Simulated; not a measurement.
Related cells compared by their lattice constants.

Cell A: LaNbO4 (C2/c), 12 atoms in the cell; spin state with PBE: run without spin, k-point mesh 8×8×8 on the run's own vectors.
```
LaNbO4
1.0
   -3.69517     0.00000     3.96336
   -3.96575     0.00000    -3.73208
    3.83046    -5.86958    -0.11564
La Nb O
2 2 8
Direct
  0.87524   0.62524   0.25049
  0.12476   0.37476   0.74951
  0.37363   0.12363   0.24725
  0.62637   0.87637   0.75275
  0.12998   0.28526   0.07907
  0.87002   0.71474   0.92093
  0.44909   0.79381   0.07907
  0.55091   0.20619   0.92093
  0.70522   0.36638   0.41907
  0.29478   0.63362   0.58093
  0.21386   0.05269   0.41907
  0.78614   0.94731   0.58093
```

Cell B: LaNbO4 (I4₁/a), 12 atoms in the cell; this is a cell from a database of computed structures that this text hasn't matched to a measured one; spin state with PBE: run without spin, k-point mesh 8×8×8 on the run's own vectors.
```
CELL_PARAMETERS angstrom
      5.43253     0.00000     0.00000
      0.00000     5.43253     0.00000
     -2.71626    -2.71626     5.86877
ATOMIC_POSITIONS crystal
  La 0.25000 0.75000 0.50000
  La 0.00000 0.00000 0.00000
  Nb 0.75000 0.25000 0.50000
  Nb 0.50000 0.50000 0.00000
  O  0.41926 0.32308 0.32994
  O  0.25685 0.16926 0.82994
  O  0.91068 0.00685 0.32994
  O  0.57308 0.66068 0.82994
  O  0.83074 0.42692 0.17006
  O  0.99315 0.58074 0.67006
  O  0.33932 0.74315 0.17006
  O  0.67692 0.08932 0.67006
```

Computed with an electronic-structure code (plane waves, PAW), the program's default PAW set. Each column's cells are at rest at that level. Cells are local rest points, mostly with their start's symmetry. The d electrons get no Hubbard U. The meshes named are those of the closing points. Distinct lengths of the conventional cell; for sheets those of the run's cell.

Values (Å):

```
system                   PBE
------  --------------------
A       7.664, 11.739, 5.419
B              5.433, 11.738
```

A started as the monoclinic form, but with PBE it relaxed almost onto B's tetragonal structure: both cells have a volume of 173.20 Å³ and nearly the same energy. The first length of A runs roughly along a diagonal of B's square base, so its excess over B's 5.433 Å comes from the choice of conventional cell, not from a different structure.

The program is a code for electronic structure.
